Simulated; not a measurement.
# Nudged elastic band run: H$_{6}$N$_{2}$Si

Input file:

```yaml
crystal:
  periodic: [false, false, false]
  atoms:
    - { symbol: Si, position_ang: [0.357766, -0.091893, 0.056914] }
    - { symbol: "N", position_ang: [0.671178, -0.161502, 1.755875] }
    - { symbol: H, position_ang: [-0.079153, -0.08294, 2.435473] }
    - { symbol: H, position_ang: [1.550043, 0.183667, 2.127558] }
    - { symbol: H, position_ang: [1.728487, -0.136768, -0.54839] }
    - { symbol: H, position_ang: [-0.322576, 1.13252, -0.477147] }
    - { symbol: "N", position_ang: [-0.741202, -1.364709, -0.345457] }
    - { symbol: H, position_ang: [-0.513813, -2.336843, -0.160359] }
    - { symbol: H, position_ang: [-1.360731, -1.271032, -1.143668] }
basis:
  gaussian: { orbitals: def2-SVP }
hamiltonian:
  xc: b3lyp
neb:
  order_check: false
  images: 9
  f_tol: 0.5
  max_iterations: 60
  final_atoms:
    - { symbol: Si, position_ang: [0.08576002, 0.20692202, -0.65138527] }
    - { symbol: "N", position_ang: [1.18428332, -0.08868156, 1.22102779] }
    - { symbol: H, position_ang: [0.65199823, -0.7821623, 1.7526616] }
    - { symbol: H, position_ang: [1.28055665, 0.75712547, 1.78822563] }
    - { symbol: H, position_ang: [2.11884448, -0.46902494, 1.05985011] }
    - { symbol: H, position_ang: [-0.86925325, 1.04698618, 0.2175474] }
    - { symbol: "N", position_ang: [-0.80914098, -1.3109877, -0.50001943] }
    - { symbol: H, position_ang: [-1.69454249, -1.43217621, -0.01581856] }
    - { symbol: H, position_ang: [-0.65850697, -2.05750096, -1.17129027] }
  initial_path:
    images:
      - { positions_ang: [[0.357766, -0.091893, 0.056914], [0.671178, -0.161502, 1.755875], [-0.079153, -0.08294, 2.435473], [1.550043, 0.183667, 2.127558], [1.728487, -0.136768, -0.54839], [-0.322576, 1.13252, -0.477147], [-0.741202, -1.364709, -0.345457], [-0.513813, -2.336843, -0.160359], [-1.360731, -1.271032, -1.143668]] }
      - { positions_ang: [[0.28657957, -0.07334516, 0.04559318], [0.76291439, -0.12955395, 1.73989401], [-0.01331589, -0.12150104, 2.38835208], [1.64066952, 0.20082986, 2.14445602], [1.7096107, -0.10890645, -0.37818234], [-0.39499483, 1.14450942, -0.47912511], [-0.76283683, -1.38856021, -0.39933991], [-0.68856796, -2.29003702, -0.11693976], [-1.25005965, -1.36293545, -1.24390917]] }
      - { positions_ang: [[0.21539314, -0.05479733, 0.03427236], [0.85465078, -0.0976059, 1.72391301], [0.05252122, -0.16006208, 2.34123117], [1.73129603, 0.21799272, 2.16135404], [1.69073439, -0.08104491, -0.20797467], [-0.46741367, 1.15649883, -0.48110323], [-0.78447167, -1.41241142, -0.45322281], [-0.86332293, -2.24323104, -0.07352053], [-1.13938831, -1.45483889, -1.34415035]] }
      - { positions_ang: [[0.14420671, -0.03624949, 0.02295154], [0.94638717, -0.06565785, 1.70793202], [0.11835834, -0.19862312, 2.29411025], [1.82192255, 0.23515559, 2.17825206], [1.67185809, -0.05318336, -0.03776701], [-0.5398325, 1.16848825, -0.48308134], [-0.8061065, -1.43626262, -0.50710572], [-1.03807789, -2.19642505, -0.03010129], [-1.02871696, -1.54674234, -1.44439152]] }
      - { positions_ang: [[0.07302028, -0.01770165, 0.01163072], [1.03812356, -0.0337098, 1.69195103], [0.18419545, -0.23718416, 2.24698934], [1.91254907, 0.25231845, 2.19515008], [1.65298179, -0.02532182, 0.13244065], [-0.61225133, 1.18047767, -0.48505946], [-0.82774134, -1.46011383, -0.56098862], [-1.21283286, -2.14961907, 0.01331794], [-0.91804561, -1.63864578, -1.54463269]] }
      - { positions_ang: [[0.00183385, 0.00084618, 0.0003099], [1.12985995, -0.00176175, 1.67597004], [0.25003256, -0.2757452, 2.19986842], [2.00317559, 0.26948131, 2.21204811], [1.63410549, 0.00253973, 0.30264832], [-0.68467017, 1.19246708, -0.48703757], [-0.84937617, -1.48396504, -0.61487153], [-1.38758782, -2.10281309, 0.05673718], [-0.80737426, -1.73054923, -1.64487387]] }
      - { positions_ang: [[0.01861908, 0.04206135, -0.13002913], [1.14074463, -0.01914571, 1.58498159], [0.33042569, -0.37702862, 2.11042706], [1.8586518, 0.36701014, 2.12728361], [1.73105329, -0.09177321, 0.45408868], [-0.72158678, 1.1633709, -0.34612058], [-0.84132914, -1.44936957, -0.59190111], [-1.44897876, -1.96868571, 0.04222603], [-0.77760081, -1.79593957, -1.55015715]] }
      - { positions_ang: [[0.03540432, 0.08327652, -0.26036817], [1.1516293, -0.03652967, 1.49399314], [0.41081883, -0.47831204, 2.02098569], [1.71412801, 0.46453897, 2.04251912], [1.82800108, -0.18608614, 0.60552903], [-0.7585034, 1.13427472, -0.20520358], [-0.8332821, -1.4147741, -0.56893069], [-1.51036969, -1.83455834, 0.02771488], [-0.74782735, -1.86132992, -1.45544043]] }
      - { positions_ang: [[0.05218955, 0.12449169, -0.3907072], [1.16251397, -0.05391363, 1.40300469], [0.49121196, -0.57959546, 1.93154433], [1.56960422, 0.56206781, 1.95775462], [1.92494888, -0.28039907, 0.75696939], [-0.79542002, 1.10517854, -0.06428659], [-0.82523506, -1.38017864, -0.54596027], [-1.57176062, -1.70043096, 0.01320373], [-0.71805389, -1.92672027, -1.36072371]] }
      - { positions_ang: [[0.06897479, 0.16570685, -0.52104623], [1.17339865, -0.07129759, 1.31201624], [0.57160509, -0.68087888, 1.84210297], [1.42508043, 0.65959664, 1.87299013], [2.02189668, -0.37471201, 0.90840975], [-0.83233663, 1.07608236, 0.0766304], [-0.81718802, -1.34558317, -0.52298985], [-1.63315156, -1.56630359, -0.00130741], [-0.68828043, -1.99211061, -1.26600699]] }
      - { positions_ang: [[0.08576002, 0.20692202, -0.65138527], [1.18428332, -0.08868156, 1.22102779], [0.65199823, -0.7821623, 1.7526616], [1.28055665, 0.75712547, 1.78822563], [2.11884448, -0.46902494, 1.05985011], [-0.86925325, 1.04698618, 0.2175474], [-0.80914098, -1.3109877, -0.50001943], [-1.69454249, -1.43217621, -0.01581856], [-0.65850697, -2.05750096, -1.17129027]] }
```

Launched with:

```bash
$ dft run input.yaml --threads 1 --pin off --max-ram 2048MiB --backend cpu --events-out ev --progress --plain --runs-dir out
```

Output, in part (warnings, iteration lines, the closing report on the highest movable image, with atoms numbered from 0):

```
NEB end point (image 0): max|allowed force component| = 1.021e-2 eV/Å (the criterion of neb.relax_end_points is 1.000e-1)
NEB end point (image 10): max|allowed force component| = 1.193e-2 eV/Å (the criterion of neb.relax_end_points is 1.000e-1)
NEB iter   1: max|band force component| = 5.681e0 eV/Å  barrier→ = 5.7484 eV  barrier← = 4.3089 eV  Δτ_max = 0.2000 Å  (270 SCF iters)
NEB iter   2: max|band force component| = 2.935e0 eV/Å  barrier→ = 4.0019 eV  barrier← = 2.5624 eV  Δτ_max = 0.2000 Å  (244 SCF iters)
NEB iter   3: max|band force component| = 2.656e0 eV/Å  barrier→ = 3.4844 eV  barrier← = 2.0449 eV  Δτ_max = 0.2000 Å  (237 SCF iters)
NEB iter   4: max|band force component| = 2.178e0 eV/Å  barrier→ = 2.9556 eV  barrier← = 1.5162 eV  Δτ_max = 0.2000 Å  (228 SCF iters)
NEB iter   5: max|band force component| = 2.181e0 eV/Å  barrier→ = 3.3856 eV  barrier← = 1.9461 eV  Δτ_max = 0.1969 Å  (233 SCF iters)
NEB iter   6: max|band force component| = 2.525e0 eV/Å  barrier→ = 3.2156 eV  barrier← = 1.7761 eV  Δτ_max = 0.1033 Å  (228 SCF iters)
NEB iter   7: max|band force component| = 9.394e-1 eV/Å  barrier→ = 2.8564 eV  barrier← = 1.4170 eV  Δτ_max = 0.1982 Å  (218 SCF iters)
NEB iter   8: max|band force component| = 7.467e-1 eV/Å  barrier→ = 2.6831 eV  barrier← = 1.2436 eV  Δτ_max = 0.1989 Å  (225 SCF iters)
NEB iter   9: max|band force component| = 7.877e-1 eV/Å  barrier→ = 2.6364 eV  barrier← = 1.1969 eV  Δτ_max = 0.1003 Å  (220 SCF iters)
NEB iter  10: max|band force component| = 2.093e0 eV/Å  barrier→ = 2.5857 eV  barrier← = 1.1462 eV  CI = image 8  Δτ_max = 0.1999 Å  (227 SCF iters)
NEB iter  11: max|band force component| = 1.998e0 eV/Å  barrier→ = 2.8205 eV  barrier← = 1.3811 eV  CI = image 8  Δτ_max = 0.2000 Å  (231 SCF iters)
NEB iter  12: max|band force component| = 1.845e0 eV/Å  barrier→ = 3.2727 eV  barrier← = 1.8333 eV  CI = image 8  Δτ_max = 0.1003 Å  (234 SCF iters)
NEB iter  13: max|band force component| = 5.435e-1 eV/Å  barrier→ = 3.1382 eV  barrier← = 1.6988 eV  CI = image 8  Δτ_max = 0.1983 Å  (222 SCF iters)
NEB iter  14: max|band force component| = 3.373e-1 eV/Å  barrier→ = 3.1108 eV  barrier← = 1.6713 eV  CI = image 8  Δτ_max = 0.0000 Å  (441 SCF iters)
Total energy: -10949.42045375 eV, -402.3837798916 hartree
Atom 0 at     0.184577     0.096881    -0.258352 Å, force    -0.168145    -0.033965    -0.183035 eV/Å
Atom 1 at     1.016574    -0.118011     1.471496 Å, force     0.086043    -0.064904     0.018321 eV/Å
Atom 2 at     0.787638    -0.893523     2.098515 Å, force    -0.024930     0.003456     0.064120 eV/Å
Atom 3 at     1.417415     0.680798     1.961524 Å, force     0.003099     0.052800     0.068106 eV/Å
Atom 4 at     1.680330    -0.215383     0.243750 Å, force     0.114104     0.025316     0.013783 eV/Å
Atom 5 at    -0.845283     1.190075    -0.098886 Å, force     0.040248     0.016886     0.030873 eV/Å
Atom 6 at    -0.753629    -1.352208    -0.447427 Å, force    -0.046882     0.074028     0.024990 eV/Å
Atom 7 at    -1.747656    -1.388584    -0.250669 Å, force    -0.051154    -0.033419    -0.004693 eV/Å
Atom 8 at    -0.449967    -2.129545    -1.019152 Å, force     0.047617    -0.040199    -0.032466 eV/Å
Dipole moment:    -0.066420    -0.218001     0.318071 e Å
```

It converged. The threshold of 0.5 eV/Å is loose, so the images may lie well off the minimum-energy path. The profile has 3 maxima (images 1, 4, 8) with wells between them (images 3, 5): this band takes more than one step, which may be the mechanism or a detour left from its start path. Neighbouring images differ by up to 2.6 eV, so the band resolves the path poorly. The order of the stationary point at the top wasn't checked. The orbitals stay closed-shell, which can raise the energy where a bond breaks towards radicals; this wasn't checked here.

Final band (atoms are numbered from 1 in the order of the input):

| image | path coordinate (Å) | energy (eV) | Si1–H5 (Å) | N2–H5 (Å) |
| --- | --- | --- | --- | --- |
| 0 | 0.00 | 0.00 | 1.50 | 2.54 |
| 1 | 0.90 | 0.09 | 1.50 | 2.58 |
| 2 | 1.80 | 0.07 | 1.49 | 2.70 |
| 3 | 2.70 | 0.05 | 1.50 | 2.67 |
| 4 | 3.60 | 0.06 | 1.50 | 2.58 |
| 5 | 4.50 | 0.03 | 1.50 | 2.52 |
| 6 | 5.40 | 0.10 | 1.50 | 2.62 |
| 7 | 6.31 | 0.53 | 1.48 | 2.35 |
| 8 | 7.21 | 3.11 | 1.61 | 1.40 |
| 9 | 7.90 | 1.71 | 2.25 | 1.03 |
| 10 | 8.58 | 1.44 | 2.74 | 1.02 |

Time of the run: 4.7 min on 1 thread of AMD EPYC 7R43 64-Core Processor (Zen 3) (shared host), peak memory 0.15 GiB.
